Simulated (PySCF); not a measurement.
Input for PySCF: R-HF/3-21G on NH3 (SMILES N), a point of a bond scan (R = 1.014 Å).

```python
from pyscf import gto, scf, dft, mp
from pyscf.data.elements import chemcore

mol = gto.M(
    atom='''
    N     0.00036149   -0.00090697    0.11164536
    H    -0.58556988   -0.73737881   -0.26462001
    H    -0.34890627    0.87822083   -0.25226163
    H     0.93194570   -0.13449320   -0.26463585
    ''',
    basis='3-21g',
    charge=0, spin=0, verbose=3, max_memory=1800)
mf = scf.RHF(mol)
mf.conv_tol = 1e-8
mf.max_cycle = 100
mf.kernel()
if not mf.converged:
    mf = mf.newton().run(mf.mo_coeff, mf.mo_occ)
```

### Question
Give the final energy of this run.

### Answer
-55.8708 hartree.
